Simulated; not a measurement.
Lattice parameter a (Å) of 23 elemental metals, computed with PBE (PAW) and with PBE-D3(BJ) (plane waves, PAW). The set holds measured phases with no doubt noted on the run or the magnetic state but for the caveats below. 20 more of the class have both values but aren't in it, for one of these reasons: built or high-temperature cells, doubts on the run or the magnetic state, unlike cells, values of zero, layered or molecular crystals, cells that aren't cubic. Solids without a value at one level (not run, failed, or a magnetic order lost), or held back for tests, aren't counted.

All rows, in order of the shift (worked out from unrounded values):

```json
[
 {"solid": "bcc Li", "PBE": "3.435", "PBE-D3(BJ)": "3.323", "shift (%)": "-3.25"},
 {"solid": "bcc Na", "PBE": "4.197", "PBE-D3(BJ)": "4.083", "shift (%)": "-2.73"},
 {"solid": "bcc K", "PBE": "5.284", "PBE-D3(BJ)": "5.163", "shift (%)": "-2.29"},
 {"solid": "bcc Rb", "PBE": "5.670", "PBE-D3(BJ)": "5.555", "shift (%)": "-2.02"},
 {"solid": "bcc Ba", "PBE": "5.021", "PBE-D3(BJ)": "4.922", "shift (%)": "-1.98"},
 {"solid": "bcc Cs", "PBE": "6.162", "PBE-D3(BJ)": "6.040", "shift (%)": "-1.98"},
 {"solid": "fcc Cu", "PBE": "3.629", "PBE-D3(BJ)": "3.563", "shift (%)": "-1.83"},
 {"solid": "fcc Ag", "PBE": "4.147", "PBE-D3(BJ)": "4.073", "shift (%)": "-1.80"},
 {"solid": "fcc Ca", "PBE": "5.526", "PBE-D3(BJ)": "5.435", "shift (%)": "-1.65"},
 {"solid": "fcc Sr", "PBE": "6.030", "PBE-D3(BJ)": "5.932", "shift (%)": "-1.62"},
 {"solid": "bcc V", "PBE": "2.997", "PBE-D3(BJ)": "2.952", "shift (%)": "-1.49"},
 {"solid": "fcc Al", "PBE": "4.040", "PBE-D3(BJ)": "3.983", "shift (%)": "-1.40"},
 {"solid": "fcc Au", "PBE": "4.158", "PBE-D3(BJ)": "4.102", "shift (%)": "-1.34"},
 {"solid": "fcc Pd", "PBE": "3.943", "PBE-D3(BJ)": "3.892", "shift (%)": "-1.29"},
 {"solid": "bcc Nb", "PBE": "3.310", "PBE-D3(BJ)": "3.267", "shift (%)": "-1.29"},
 {"solid": "fcc Ni", "PBE": "3.519", "PBE-D3(BJ)": "3.480", "shift (%)": "-1.11"},
 {"solid": "bcc Ta", "PBE": "3.319", "PBE-D3(BJ)": "3.285", "shift (%)": "-1.01"},
 {"solid": "fcc Pt", "PBE": "3.970", "PBE-D3(BJ)": "3.930", "shift (%)": "-1.01"},
 {"solid": "bcc Mo", "PBE": "3.161", "PBE-D3(BJ)": "3.130", "shift (%)": "-0.96"},
 {"solid": "fcc Rh", "PBE": "3.830", "PBE-D3(BJ)": "3.795", "shift (%)": "-0.91"},
 {"solid": "bcc Fe", "PBE": "2.831", "PBE-D3(BJ)": "2.807", "shift (%)": "-0.86"},
 {"solid": "bcc W", "PBE": "3.184", "PBE-D3(BJ)": "3.159", "shift (%)": "-0.77"},
 {"solid": "fcc Ir", "PBE": "3.871", "PBE-D3(BJ)": "3.841", "shift (%)": "-0.76"}
]
```

The shift from PBE to PBE-D3(BJ) has a median of -1.40 %, and eight in ten lie between -2.23 % and -0.87 %; PBE-D3(BJ) is the larger in 0 of 23.

The program's runs of these crystals have no spin polarisation, but for bcc Fe, fcc Ni.

Density-functional runs with spin start from parallel moments for bcc Fe, parallel moments for fcc Ni.

Spin–orbit coupling is left out, also for the solids with elements from indium on (bcc Ta, fcc Pt, bcc Ba, bcc W, fcc Ir, bcc Cs, fcc Au); its size isn't shown.

The program's density-functional and Hartree–Fock values are scalar-relativistic unless marked +SOC, with PAW data made under PBE.
